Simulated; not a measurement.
A nudged elastic band was laid between two geometries of BH3O + FH (7 atoms, charge 0, multiplicity 1).

Theory: RKS PBE-D4/def2-SVP.

```json
{
  "movable images": "7",
  "climbing image": "yes",
  "spring": "5.0 eV/Å²",
  "optimiser": "quadratic models (default)",
  "start path": "through a guess of the saddle point",
  "force threshold": "0.03 eV/Å",
  "iteration limit": "60",
  "end points": "relaxed"
}
```

Initial state:

```xyz
7
Properties=species:S:1:pos:R:3
B -0.063 -0.270 0.087
O -0.036 -0.284 1.462
H -0.926 -0.397 1.845
H 1.015 -0.195 -0.462
H -1.121 -0.392 -0.503
F 0.089 2.306 0.834
H 0.256 1.555 1.383
```

Final state:

```xyz
7
Properties=species:S:1:pos:R:3
B -0.093 0.367 -0.079
O -0.044 -0.127 1.590
H -0.912 0.129 1.968
H 1.061 0.110 -0.409
H -1.011 -0.341 -0.481
F -0.390 1.714 0.036
H 0.603 0.470 2.023
```

(1) Which bonds break or form, and what moves?

(2) Give the energies along the band, and the barrier.

(3) What is the geometry of the highest image?

(4) What are the harmonic wavenumbers there?

Answers

(1) Bonds broken: F6–H7. Bonds formed: B1–F6, O2–H7. BH3O + FH becomes BFH4O.

(2) The run converged. The highest image is number 3 of 0 to 8, 24.4 kJ/mol above the first end and 67.7 kJ/mol above the last; the last end lies 43.3 kJ/mol below the first. A vibrational analysis at the climbing image gives one clearly imaginary mode, 625i cm⁻¹: a first-order saddle point. The orbitals stay closed-shell, which can raise the energy where a bond breaks towards radicals; this wasn't checked here.

| image | path coordinate (Å) | energy (kJ/mol) | F6–H7 (Å) | B1–F6 (Å) | O2–H7 (Å) |
| --- | --- | --- | --- | --- | --- |
| 0 | 0.00 | 0.0 | 0.94 | 2.69 | 1.86 |
| 1 | 0.34 | 1.7 | 0.95 | 2.38 | 1.84 |
| 2 | 0.68 | 11.0 | 0.97 | 2.02 | 1.65 |
| 3 | 1.02 | 24.4 | 1.10 | 1.70 | 1.34 |
| 4 | 1.38 | -10.7 | 1.45 | 1.50 | 1.06 |
| 5 | 1.74 | -38.5 | 1.90 | 1.41 | 0.99 |
| 6 | 2.10 | -42.3 | 2.22 | 1.39 | 0.98 |
| 7 | 2.46 | -43.0 | 2.39 | 1.38 | 0.98 |
| 8 | 2.82 | -43.3 | 2.55 | 1.38 | 0.98 |

(3) 
```xyz
7
Properties=species:S:1:pos:R:3
B -0.007 0.100 0.115
O 0.016 -0.116 1.600
H -0.871 -0.365 1.919
H 1.051 -0.152 -0.421
H -1.077 -0.120 -0.422
F 0.048 1.766 0.456
H 0.054 1.210 1.401
```

(4) 625i, 511, 580, 779, 785, 817, 970, 1082, 1145, 1172, 1278, 2011, 2513, 2626, 3723 cm⁻¹.

The run took 91 s on 1 thread of Arm Neoverse V2, with other jobs on the host, peak memory 0.1 GiB.
